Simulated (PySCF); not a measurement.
Compound: C₃H₄O₂.
Atom-mapped SMILES: `[CH2:1]=[CH:2][O:3][CH:4]=[O:5]` (hydrogens: H6, H7 on C1; H8 on C2; H9 on C4)

Geometry (PBE0-D3(BJ)/def2-SVP, Å), atoms numbered from 1 in this order:
```
atom  x, y, z in Å
C1    -1.6875    0.4814    0.1997
C2    -0.5313   -0.1719    0.1700
O3     0.6466    0.4990    0.3850
C4     1.7968   -0.1954    0.3326
O5     1.8975   -1.3658    0.1213
H6    -1.7263    1.5558    0.3912
H7    -2.6178   -0.0614    0.0309
H8    -0.4166   -1.2425   -0.0159
H9     2.6385    0.5007    0.5213
```

Computed with core-valence-separated Tamm–Dancoff BHandHLYP/aug-pcX-1 (pcseg-1 on H) in PySCF, non-relativistic, gas phase, PBE0-D3(BJ)/def2-SVP geometry.

Computed carbon K-edge spectrum, Gaussian lines of 0.8 eV full width, highest printed point 100; it ends one width below the last computed root. Absolute energies from this functional tend to lie a few eV below measured edges; no shift was applied.

```csv
photon energy (eV),absorption
281.6,0
281.8,2
282.0,9
282.2,24
282.4,45
282.6,61
282.8,58
283.0,40
283.2,20
283.4,12
283.6,20
283.8,42
284.0,68
284.2,82
284.4,84
284.6,90
284.8,100
285.0,97
285.2,73
285.4,42
285.6,25
285.8,23
286.0,29
286.2,35
286.4,33
286.6,24
286.8,15
287.0,12
287.2,15
287.4,22
287.6,33
287.8,45
288.0,53
```

Problem. Where are the maxima, and which lines make them up?

Solution. 3 maxima:
- 282.7 eV: C1 (terminal =CH2 carbon), 282.68 eV, f = 0.057, 1s→π*, 100 % of the height at the exact maximum
- 284.9 eV: C4 (ester carbonyl carbon), 284.94 eV, f = 0.086, 1s→π*, 92 % of the height at the exact maximum
- 286.3 eV: C1 (terminal =CH2 carbon), 286.33 eV, f = 0.027, 83 % of the height at the exact maximum; C1 (terminal =CH2 carbon), 285.89 eV, f = 0.010, 17 % of the height at the exact maximum

Further lines of some strength in the range: C2, 284.16 eV, f = 0.066; C2, 287.95 eV, f = 0.029.

Roots within 0.03 eV on the same or equivalent atoms count as one line; shares under 12 % aren't listed.

Vibrational structure and lifetime widths aren't in the curve. The ionisation threshold wasn't computed; near and above it a finite basis only mimics Rydberg series and continuum.

Hardware: an x86-64 server with one thread, shared host. Cost: 9.4 s wall.

One conformer stands for the species.
